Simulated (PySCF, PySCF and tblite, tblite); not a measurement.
# C₃H₇N₃: a scan of pyramidal angle, part 2 of 3

PySCF and tblite. Atoms count from 0. Earlier steps stand in the parts before.

## 10. Shieldings, coordinate held at 36.8: PBE0/pcSseg-1 in cyclohexane

What the job is given:

```
{"job": {"kind": "nmr", "xc": "PBE0", "basis": "pcSseg-1", "solvent": "cyclohexane", "every": 1, "pop": false}, "charge": 0, "multiplicity": 1}
N      2.001941    -0.152034    -0.468380
C      0.673255     0.259545    -0.861865
C     -0.348259     0.298466     0.281145
C     -1.799271     0.432215    -0.056780
N     -2.116473    -0.704440     0.470948
N     -0.783968    -1.038580     0.755801
H      2.367691     0.451468     0.261165
H      1.979713    -1.101298    -0.112423
H      0.733237     1.258803    -1.303769
H      0.317096    -0.438901    -1.622663
H     -0.007999     0.951780     1.091173
H     -2.400328     1.122078    -0.611941
H     -0.604728    -1.332682     1.709153
```

The log of the run:

```text
coarse grid: 10784 points
cycle   1  E = -282.2763677206  dE =  8.844e-01  |g| = 3.663e-01  |ddm| = 3.217e+00
cycle   2  E = -282.2749548445  dE =  1.413e-03  |g| = 3.937e-01  |ddm| = 7.292e-01
cycle   3  E = -282.3066610723  dE = -3.171e-02  |g| = 7.796e-02  |ddm| = 3.806e-01
cycle   4  E = -282.3075969410  dE = -9.359e-04  |g| = 3.984e-02  |ddm| = 7.489e-02
cycle   5  E = -282.3079440393  dE = -3.471e-04  |g| = 8.764e-03  |ddm| = 3.172e-02
cycle   6  E = -282.3079590594  dE = -1.502e-05  |g| = 2.987e-03  |ddm| = 9.318e-03
cycle   7  E = -282.3079609977  dE = -1.938e-06  |g| = 3.897e-04  |ddm| = 2.816e-03
final grid: 104208 points
cycle   8  E = -282.3377844678  dE = -3.469e-05  |g| = 7.872e-03  |ddm| = 2.806e-02
cycle   9  E = -282.3377803152  dE =  4.153e-06  |g| = 9.160e-03  |ddm| = 1.538e-02
cycle  10  E = -282.3377986473  dE = -1.833e-05  |g| = 1.503e-03  |ddm| = 7.823e-03
cycle  11  E = -282.3377991535  dE = -5.063e-07  |g| = 3.713e-04  |ddm| = 1.274e-03
cycle  12  E = -282.3377991809  dE = -2.733e-08  |g| = 1.010e-04  |ddm| = 2.917e-04
cycle  13  E = -282.3377991830  dE = -2.084e-09  |g| = 3.223e-05  |ddm| = 1.107e-04
cycle  14  E = -282.3377991832  dE = -2.041e-10  |g| = 8.525e-06  |ddm| = 2.951e-05
converged SCF energy = -282.3377991832

GIAO shielding tensors (ppm)
atom      isotropic    diamagn.    paramagn.     s11        s22        s33       span
  0 N      237.276     316.598     -79.322    203.421    244.192    264.214     60.793
  1 C      137.695     242.380    -104.685    119.317    139.846    153.921     34.604
  2 C      104.916     245.456    -140.540     74.787    114.714    125.249     50.462
  3 C       15.582     254.232    -238.650   -107.021     24.553    129.215    236.236
  4 N     -192.569     324.952    -517.521   -572.632   -119.254    114.179    686.811
  5 N      107.636     321.622    -213.987     11.009    143.098    168.800    157.791
  6 H       31.389      31.536      -0.147     25.037     28.320     40.809     15.773
  7 H       30.530      32.039      -1.509     23.796     28.427     39.367     15.571
  8 H       28.655      29.061      -0.406     23.721     28.506     33.738     10.017
  9 H       28.596      29.084      -0.488     24.089     28.489     33.210      9.121
 10 H       27.114      30.726      -3.612     24.342     27.467     29.534      5.191
 11 H       23.892      30.548      -6.656     21.877     24.500     25.299      3.422
 12 H       26.270      33.272      -7.002     23.652     25.751     29.407      5.755
```

Run time: 11 s. Hardware: 1 thread of Arm Neoverse V1, shared host; peak memory 0.72 GiB.

This run: HOMO -6.79 eV, LUMO -0.15 eV; dipole 3.02 D.

## 11. Shieldings, coordinate held at 13.6: PBE0/pcSseg-1 in cyclohexane

What the job is given:

```
{"job": {"kind": "nmr", "xc": "PBE0", "basis": "pcSseg-1", "solvent": "cyclohexane", "every": 1, "pop": false}, "charge": 0, "multiplicity": 1}
N      2.009887    -0.125614    -0.454188
C      0.658727     0.207438    -0.848249
C     -0.350261     0.318728     0.301047
C     -1.804343     0.495657    -0.050450
N     -2.144996    -0.640541     0.480463
N     -0.852079    -0.947470     0.822506
H      2.379120     0.561584     0.194528
H      2.036992    -1.033031    -0.002916
H      0.682270     1.166981    -1.372876
H      0.312129    -0.560153    -1.544111
H      0.017174     0.995298     1.080613
H     -2.385797     1.202664    -0.599459
H     -0.541073    -1.624951     1.490326
```

The log of the run:

```text
coarse grid: 10784 points
cycle   1  E = -282.2683919934  dE =  9.450e-01  |g| = 3.560e-01  |ddm| = 3.237e+00
cycle   2  E = -282.2687467887  dE = -3.548e-04  |g| = 3.753e-01  |ddm| = 7.034e-01
cycle   3  E = -282.2979987235  dE = -2.925e-02  |g| = 5.745e-02  |ddm| = 3.605e-01
cycle   4  E = -282.2985321765  dE = -5.335e-04  |g| = 2.515e-02  |ddm| = 6.037e-02
cycle   5  E = -282.2986577278  dE = -1.256e-04  |g| = 1.029e-02  |ddm| = 2.626e-02
cycle   6  E = -282.2986792690  dE = -2.154e-05  |g| = 3.488e-03  |ddm| = 9.188e-03
cycle   7  E = -282.2986818773  dE = -2.608e-06  |g| = 2.494e-04  |ddm| = 2.983e-03
final grid: 104208 points
cycle   8  E = -282.3281908386  dE = -3.411e-05  |g| = 7.614e-03  |ddm| = 2.812e-02
cycle   9  E = -282.3281864429  dE =  4.396e-06  |g| = 9.005e-03  |ddm| = 1.517e-02
cycle  10  E = -282.3282040307  dE = -1.759e-05  |g| = 1.634e-03  |ddm| = 7.733e-03
cycle  11  E = -282.3282046501  dE = -6.194e-07  |g| = 3.526e-04  |ddm| = 1.436e-03
cycle  12  E = -282.3282046747  dE = -2.457e-08  |g| = 1.030e-04  |ddm| = 2.845e-04
cycle  13  E = -282.3282046768  dE = -2.152e-09  |g| = 3.275e-05  |ddm| = 1.094e-04
cycle  14  E = -282.3282046770  dE = -2.096e-10  |g| = 9.365e-06  |ddm| = 2.909e-05
converged SCF energy = -282.3282046770

GIAO shielding tensors (ppm)
atom      isotropic    diamagn.    paramagn.     s11        s22        s33       span
  0 N      235.299     316.438     -81.139    202.212    242.056    261.629     59.417
  1 C      136.994     242.069    -105.075    118.605    140.136    152.241     33.636
  2 C      102.593     244.572    -141.979     75.522    114.106    118.151     42.629
  3 C       31.003     254.797    -223.793    -83.977     44.931    132.056    216.032
  4 N     -183.323     323.837    -507.160   -561.916    -96.496    108.444    670.360
  5 N      112.956     323.645    -210.689     -1.611    153.598    186.881    188.493
  6 H       31.271      31.366      -0.096     24.831     28.275     40.706     15.874
  7 H       30.749      32.229      -1.480     24.111     28.713     39.423     15.312
  8 H       28.511      29.008      -0.497     23.187     28.756     33.591     10.404
  9 H       28.610      28.976      -0.366     24.007     28.674     33.149      9.142
 10 H       26.823      30.009      -3.186     24.306     26.916     29.248      4.942
 11 H       24.358      30.731      -6.373     22.785     24.688     25.601      2.816
 12 H       24.940      34.296      -9.356     22.312     24.217     28.291      5.979
```

Run time: 11 s. Hardware: 1 thread of Arm Neoverse V1, shared host; peak memory 0.72 GiB.

This run: HOMO -6.20 eV, LUMO 0.07 eV; dipole 2.67 D.

## 12. Shieldings, coordinate held at -13.6: PBE0/pcSseg-1 in cyclohexane

What the job is given:

```
{"job": {"kind": "nmr", "xc": "PBE0", "basis": "pcSseg-1", "solvent": "cyclohexane", "every": 1, "pop": false}, "charge": 0, "multiplicity": 1}
N      2.000185    -0.142564    -0.417845
C      0.649421     0.172566    -0.828552
C     -0.354602     0.353827     0.316878
C     -1.804729     0.506014    -0.060643
N     -2.136183    -0.633545     0.468593
N     -0.863083    -0.871526     0.921522
H      2.382182     0.593688     0.166048
H      2.025242    -1.007237     0.111233
H      0.678388     1.099178    -1.408761
H      0.298839    -0.631112    -1.481857
H      0.024193     1.065184     1.058337
H     -2.407478     1.247471    -0.536012
H     -0.471906    -1.743537     1.217106
```

The log of the run:

```text
coarse grid: 10784 points
cycle   1  E = -282.2679064931  dE =  9.471e-01  |g| = 3.548e-01  |ddm| = 3.238e+00
cycle   2  E = -282.2684955868  dE = -5.891e-04  |g| = 3.729e-01  |ddm| = 7.064e-01
cycle   3  E = -282.2972337507  dE = -2.874e-02  |g| = 5.817e-02  |ddm| = 3.594e-01
cycle   4  E = -282.2977918550  dE = -5.581e-04  |g| = 2.448e-02  |ddm| = 6.008e-02
cycle   5  E = -282.2979089968  dE = -1.171e-04  |g| = 1.043e-02  |ddm| = 2.590e-02
cycle   6  E = -282.2979312444  dE = -2.225e-05  |g| = 3.459e-03  |ddm| = 9.229e-03
cycle   7  E = -282.2979338034  dE = -2.559e-06  |g| = 2.694e-04  |ddm| = 2.928e-03
final grid: 104208 points
cycle   8  E = -282.3273032656  dE = -3.466e-05  |g| = 7.543e-03  |ddm| = 2.881e-02
cycle   9  E = -282.3272992736  dE =  3.992e-06  |g| = 8.842e-03  |ddm| = 1.484e-02
cycle  10  E = -282.3273162780  dE = -1.700e-05  |g| = 1.576e-03  |ddm| = 7.527e-03
cycle  11  E = -282.3273168507  dE = -5.727e-07  |g| = 3.564e-04  |ddm| = 1.390e-03
cycle  12  E = -282.3273168761  dE = -2.544e-08  |g| = 9.949e-05  |ddm| = 2.910e-04
cycle  13  E = -282.3273168782  dE = -2.021e-09  |g| = 3.155e-05  |ddm| = 1.057e-04
cycle  14  E = -282.3273168784  dE = -1.970e-10  |g| = 8.420e-06  |ddm| = 2.836e-05
converged SCF energy = -282.3273168784

GIAO shielding tensors (ppm)
atom      isotropic    diamagn.    paramagn.     s11        s22        s33       span
  0 N      234.524     316.518     -81.994    202.440    240.366    260.767     58.327
  1 C      136.224     242.401    -106.177    118.064    139.568    151.040     32.976
  2 C      101.760     244.876    -143.116     79.764    109.455    116.062     36.298
  3 C       31.197     254.728    -223.531    -83.771     45.031    132.330    216.101
  4 N     -184.588     323.913    -508.501   -563.341    -97.873    107.451    670.793
  5 N      113.648     324.020    -210.372     -1.501    155.266    187.179    188.680
  6 H       31.186      31.337      -0.151     24.695     28.106     40.756     16.062
  7 H       30.822      32.439      -1.617     24.156     28.977     39.333     15.178
  8 H       28.317      29.076      -0.759     22.902     28.621     33.429     10.527
  9 H       28.682      29.228      -0.546     23.978     28.775     33.293      9.314
 10 H       26.794      29.968      -3.174     24.534     26.740     29.109      4.575
 11 H       24.336      30.698      -6.362     22.698     24.607     25.705      3.007
 12 H       24.941      34.592      -9.651     22.266     24.719     27.838      5.571
```

Wall time 11 s (1 thread of Arm Neoverse V1, shared host); peak memory 0.72 GiB.

Key values: HOMO -6.17 eV, LUMO 0.08 eV; dipole 2.46 D.

## 13. Shieldings, coordinate held at -36.9: PBE0/pcSseg-1 in cyclohexane

What the job is given:

```
{"job": {"kind": "nmr", "xc": "PBE0", "basis": "pcSseg-1", "solvent": "cyclohexane", "every": 1, "pop": false}, "charge": 0, "multiplicity": 1}
N      1.983961    -0.169316    -0.372828
C      0.639505     0.145930    -0.800294
C     -0.358786     0.391646     0.337888
C     -1.801992     0.500406    -0.041579
N     -2.117672    -0.632298     0.494911
N     -0.838055    -0.823253     1.038111
H      2.382900     0.594733     0.161281
H      1.996918    -0.997297     0.212751
H      0.681972     1.045032    -1.421528
H      0.277976    -0.679933    -1.421480
H      0.024144     1.140588     1.038646
H     -2.424046     1.229675    -0.517667
H     -0.415557    -1.724635     0.847068
```

The log of the run:

```text
coarse grid: 10784 points
cycle   1  E = -282.2758379183  dE =  8.903e-01  |g| = 3.630e-01  |ddm| = 3.216e+00
cycle   2  E = -282.2750855731  dE =  7.523e-04  |g| = 3.869e-01  |ddm| = 7.128e-01
cycle   3  E = -282.3052248386  dE = -3.014e-02  |g| = 8.022e-02  |ddm| = 3.760e-01
cycle   4  E = -282.3062551791  dE = -1.030e-03  |g| = 3.903e-02  |ddm| = 7.531e-02
cycle   5  E = -282.3065867609  dE = -3.316e-04  |g| = 8.866e-03  |ddm| = 3.091e-02
cycle   6  E = -282.3066023583  dE = -1.560e-05  |g| = 2.811e-03  |ddm| = 9.328e-03
cycle   7  E = -282.3066040818  dE = -1.724e-06  |g| = 3.874e-04  |ddm| = 2.693e-03
final grid: 104208 points
cycle   8  E = -282.3359787393  dE = -3.566e-05  |g| = 7.718e-03  |ddm| = 2.928e-02
cycle   9  E = -282.3359754777  dE =  3.262e-06  |g| = 8.786e-03  |ddm| = 1.486e-02
cycle  10  E = -282.3359924945  dE = -1.702e-05  |g| = 1.379e-03  |ddm| = 7.433e-03
cycle  11  E = -282.3359929141  dE = -4.195e-07  |g| = 3.710e-04  |ddm| = 1.173e-03
cycle  12  E = -282.3359929417  dE = -2.761e-08  |g| = 9.611e-05  |ddm| = 2.928e-04
cycle  13  E = -282.3359929436  dE = -1.915e-09  |g| = 2.908e-05  |ddm| = 1.052e-04
cycle  14  E = -282.3359929438  dE = -1.733e-10  |g| = 6.142e-06  |ddm| = 2.734e-05
converged SCF energy = -282.3359929438

GIAO shielding tensors (ppm)
atom      isotropic    diamagn.    paramagn.     s11        s22        s33       span
  0 N      235.710     316.656     -80.946    204.375    240.262    262.492     58.116
  1 C      135.022     243.354    -108.332    116.748    137.648    150.670     33.922
  2 C      103.429     246.025    -142.596     84.976    106.175    119.137     34.161
  3 C       15.805     254.802    -238.997   -106.252     24.246    129.419    235.670
  4 N     -195.785     325.168    -520.952   -575.654   -123.568    111.868    687.522
  5 N      103.458     323.232    -219.773      6.818    141.504    162.052    155.235
  6 H       31.162      31.394      -0.232     24.650     27.934     40.901     16.251
  7 H       30.751      32.480      -1.728     23.954     29.111     39.189     15.235
  8 H       28.239      29.345      -1.107     23.117     28.319     33.280     10.163
  9 H       28.803      29.817      -1.014     24.211     28.765     33.434      9.223
 10 H       27.007      30.489      -3.482     25.136     26.896     28.990      3.854
 11 H       23.874      30.648      -6.774     21.691     24.265     25.667      3.975
 12 H       26.510      34.138      -7.628     23.895     27.302     28.332      4.437
```

Run time: 11 s. Hardware: 1 thread of Arm Neoverse V1, shared host; peak memory 0.72 GiB.

In short: HOMO -6.78 eV, LUMO -0.12 eV; dipole 2.56 D.

## 14. Couplings, coordinate held at 45: B3LYP/pcJ-1+6-31G*

What the job is given:

```
{"job": {"kind": "j", "xc": "B3LYP", "basis": {"default": "6-31G*", "H": "pcJ-1", "N": "pcJ-1"}, "nuclei": ["H", "N"], "every": 2, "pop": false}, "charge": 0, "multiplicity": 1}
N      2.005970    -0.154154    -0.471981
C      0.679508     0.259402    -0.869782
C     -0.344689     0.274127     0.272773
C     -1.790179     0.406350    -0.052331
N     -2.107224    -0.738605     0.441136
N     -0.753441    -1.100034     0.732124
H      2.368986     0.448902     0.259397
H      1.978288    -1.102741    -0.113763
H      0.738042     1.264482    -1.298302
H      0.330940    -0.430123    -1.642083
H     -0.000669     0.911335     1.093560
H     -2.406563     1.125591    -0.553314
H     -0.693329    -1.178858     1.746421
```

The log of the run:

```text
coarse grid: 10784 points
cycle   1  E = -282.6634133402  dE =  8.102e-01  |g| = 4.414e-01  |ddm| = 3.060e+00
cycle   2  E = -282.6429702263  dE =  2.044e-02  |g| = 5.522e-01  |ddm| = 9.093e-01
cycle   3  E = -282.7056556569  dE = -6.269e-02  |g| = 1.181e-01  |ddm| = 5.006e-01
cycle   4  E = -282.7076275861  dE = -1.972e-03  |g| = 6.795e-02  |ddm| = 1.220e-01
cycle   5  E = -282.7086611851  dE = -1.034e-03  |g| = 1.170e-02  |ddm| = 5.337e-02
cycle   6  E = -282.7086854394  dE = -2.425e-05  |g| = 4.624e-03  |ddm| = 1.281e-02
cycle   7  E = -282.7086899219  dE = -4.483e-06  |g| = 9.722e-04  |ddm| = 4.216e-03
final grid: 104208 points
cycle   8  E = -282.7034611629  dE = -5.114e-05  |g| = 6.510e-03  |ddm| = 1.993e-02
cycle   9  E = -282.7034562168  dE =  4.946e-06  |g| = 8.174e-03  |ddm| = 1.288e-02
cycle  10  E = -282.7034708934  dE = -1.468e-05  |g| = 1.411e-03  |ddm| = 6.818e-03
cycle  11  E = -282.7034712388  dE = -3.454e-07  |g| = 6.410e-04  |ddm| = 1.323e-03
cycle  12  E = -282.7034713239  dE = -8.509e-08  |g| = 1.601e-04  |ddm| = 5.149e-04
cycle  13  E = -282.7034713290  dE = -5.136e-09  |g| = 3.961e-05  |ddm| = 1.449e-04
cycle  14  E = -282.7034713293  dE = -2.765e-10  |g| = 1.400e-05  |ddm| = 3.852e-05
converged SCF energy = -282.7034713293

Indirect spin-spin couplings (Hz)
  i      j    bonds     total        FC       PSO       DSO        SD
  0 N    5 N    3      0.136     0.143    -0.004     0.001    -0.004
  0 N    6 H    1    -66.666   -63.118    -3.061    -0.259    -0.229
  0 N    7 H    1    -68.532   -65.292    -2.773    -0.260    -0.208
  0 N    8 H    2     -2.992    -2.965    -0.122     0.091     0.003
  0 N    9 H    2     -2.837    -2.783    -0.138     0.077     0.007
  0 N   10 H    3     -0.701    -0.705    -0.033     0.014     0.023
  4 N    5 N    1    -11.353   -11.389    -0.509     0.033     0.513
  4 N   10 H    3     -1.342    -1.668     0.061     0.192     0.073
  4 N   11 H    2     -7.064    -9.247     1.842     0.261     0.079
  4 N   12 H    2     -0.308    -0.129    -0.263     0.110    -0.025
  5 N    6 H    4      0.182     0.165    -0.029     0.040     0.006
  5 N    7 H    4      0.266     0.273     0.119    -0.154     0.028
  5 N    8 H    3     -5.786    -5.901    -0.046     0.170    -0.009
  5 N    9 H    3     -1.534    -1.527     0.059    -0.070     0.003
  5 N   10 H    2     -0.575    -0.298    -0.287     0.070    -0.060
  5 N   11 H    3     -3.306    -3.452    -0.120     0.300    -0.034
  5 N   12 H    1    -60.901   -58.606    -1.818    -0.356    -0.121
  6 H    7 H    2     -7.645    -8.531     5.284    -4.398         -
  6 H    8 H    3      2.461     2.588     0.668    -0.796         -
  6 H    9 H    3     16.274    16.815     3.142    -3.683         -
  6 H   11 H    5     -0.279     0.023     0.772    -1.075         -
  7 H    8 H    3     16.581    17.145     3.123    -3.687         -
  7 H    9 H    3      3.618     3.717     0.343    -0.441         -
  7 H   10 H    4     -0.446    -0.265     0.436    -0.617         -
  7 H   11 H    5     -0.335     0.028     0.978    -1.340         -
  8 H    9 H    2    -14.961   -14.395     1.539    -2.104         -
  8 H   10 H    3      2.823     2.928     0.212    -0.317         -
  8 H   12 H    4      0.656     1.109     1.566    -2.019         -
  9 H   10 H    3     10.679    11.629     1.761    -2.711         -
  9 H   11 H    4     -0.243    -0.075     0.264    -0.432         -
  9 H   12 H    4     -0.318    -0.100     1.754    -1.973         -
 10 H   11 H    3     -0.119     0.442     0.988    -1.550         -
 10 H   12 H    3      3.691     3.493    -0.345     0.544         -
 11 H   12 H    4     -3.249    -2.559     2.051    -2.741         -
```

Run time: 27 s. Hardware: 1 thread of Arm Neoverse V1, shared host; peak memory 0.82 GiB.

This run: HOMO -6.53 eV, LUMO -0.35 eV; dipole 2.99 D.

## 15. Couplings, coordinate held at 0: B3LYP/pcJ-1+6-31G*

What the job is given:

```
{"job": {"kind": "j", "xc": "B3LYP", "basis": {"default": "6-31G*", "H": "pcJ-1", "N": "pcJ-1"}, "nuclei": ["H", "N"], "every": 2, "pop": false}, "charge": 0, "multiplicity": 1}
N      2.006318    -0.132620    -0.436688
C      0.654111     0.187465    -0.838988
C     -0.352580     0.335337     0.308835
C     -1.804768     0.503346    -0.057809
N     -2.142524    -0.634157     0.473374
N     -0.861200    -0.906859     0.871454
H      2.379774     0.581995     0.179008
H      2.035358    -1.018770     0.055197
H      0.678247     1.129687    -1.394007
H      0.306807    -0.600845    -1.511694
H      0.021365     1.030191     1.068787
H     -2.394234     1.228530    -0.572410
H     -0.511690    -1.701157     1.364963
```

The log of the run:

```text
coarse grid: 10784 points
cycle   1  E = -282.6541213772  dE =  9.110e-01  |g| = 4.246e-01  |ddm| = 3.108e+00
cycle   2  E = -282.6426976885  dE =  1.142e-02  |g| = 5.029e-01  |ddm| = 8.558e-01
cycle   3  E = -282.6956651226  dE = -5.297e-02  |g| = 7.382e-02  |ddm| = 4.426e-01
cycle   4  E = -282.6963111601  dE = -6.460e-04  |g| = 4.505e-02  |ddm| = 8.912e-02
cycle   5  E = -282.6967485930  dE = -4.374e-04  |g| = 1.571e-02  |ddm| = 4.574e-02
cycle   6  E = -282.6967987272  dE = -5.013e-05  |g| = 4.571e-03  |ddm| = 1.411e-02
cycle   7  E = -282.6968030605  dE = -4.333e-06  |g| = 3.484e-04  |ddm| = 3.896e-03
final grid: 104208 points
cycle   8  E = -282.6909492906  dE = -5.302e-05  |g| = 5.941e-03  |ddm| = 2.146e-02
cycle   9  E = -282.6909450292  dE =  4.261e-06  |g| = 7.467e-03  |ddm| = 1.204e-02
cycle  10  E = -282.6909572114  dE = -1.218e-05  |g| = 1.666e-03  |ddm| = 6.593e-03
cycle  11  E = -282.6909577809  dE = -5.694e-07  |g| = 6.340e-04  |ddm| = 1.765e-03
cycle  12  E = -282.6909578712  dE = -9.038e-08  |g| = 1.204e-04  |ddm| = 5.321e-04
cycle  13  E = -282.6909578743  dE = -3.011e-09  |g| = 3.374e-05  |ddm| = 1.229e-04
cycle  14  E = -282.6909578745  dE = -2.084e-10  |g| = 1.158e-05  |ddm| = 3.021e-05
converged SCF energy = -282.6909578745

Indirect spin-spin couplings (Hz)
  i      j    bonds     total        FC       PSO       DSO        SD
  0 N    5 N    3      0.007     0.008     0.010    -0.001    -0.011
  0 N    6 H    1    -67.306   -63.843    -2.979    -0.255    -0.230
  0 N    7 H    1    -67.756   -64.293    -2.963    -0.261    -0.239
  0 N    8 H    2     -3.214    -3.194    -0.111     0.087     0.005
  0 N    9 H    2     -3.196    -3.166    -0.114     0.077     0.007
  0 N   10 H    3     -1.055    -1.070    -0.020     0.010     0.025
  4 N    5 N    1    -11.750    -9.374    -1.860     0.037    -0.552
  4 N    8 H    4      0.164     0.081    -0.142     0.157     0.068
  4 N   10 H    3     -1.444    -1.787     0.067     0.217     0.059
  4 N   11 H    2     -8.545   -10.531     1.686     0.254     0.047
  4 N   12 H    2     -7.732    -8.351     0.391     0.321    -0.093
  5 N    8 H    3     -6.006    -6.161    -0.011     0.169    -0.004
  5 N    9 H    3     -1.732    -1.749     0.063    -0.063     0.018
  5 N   10 H    2      1.196     1.300    -0.130     0.045    -0.018
  5 N   11 H    3    -10.916   -10.860    -0.255     0.305    -0.107
  5 N   12 H    1   -117.405  -115.044    -1.411    -0.449    -0.501
  6 H    7 H    2     -7.432    -8.363     5.361    -4.430         -
  6 H    8 H    3      2.789     2.897     0.615    -0.723         -
  6 H    9 H    3     16.373    16.917     3.130    -3.674         -
  6 H   11 H    5     -0.282     0.006     0.712    -1.000         -
  7 H    8 H    3     17.254    17.800     3.150    -3.696         -
  7 H    9 H    3      3.357     3.465     0.447    -0.555         -
  7 H   10 H    4     -0.438    -0.295     0.349    -0.493         -
  7 H   11 H    5     -0.344     0.022     0.993    -1.358         -
  7 H   12 H    5      0.159     0.006    -1.348     1.502         -
  8 H    9 H    2    -15.450   -14.896     1.500    -2.054         -
  8 H   10 H    3      1.961     2.092     0.303    -0.434         -
  9 H   10 H    3     10.367    11.291     1.785    -2.709         -
  9 H   11 H    4     -0.256    -0.032     0.375    -0.598         -
 10 H   11 H    3     -0.566    -0.032     0.936    -1.471         -
 10 H   12 H    3     -1.153    -0.940     1.706    -1.919         -
 11 H   12 H    4     11.096    11.515     2.738    -3.157         -
```

Run time: 26 s. Hardware: 1 thread of Arm Neoverse V1, shared host; peak memory 0.82 GiB.

In short: HOMO -5.75 eV, LUMO 0.05 eV; dipole 2.23 D.

(Continued in part 3 of 3.)
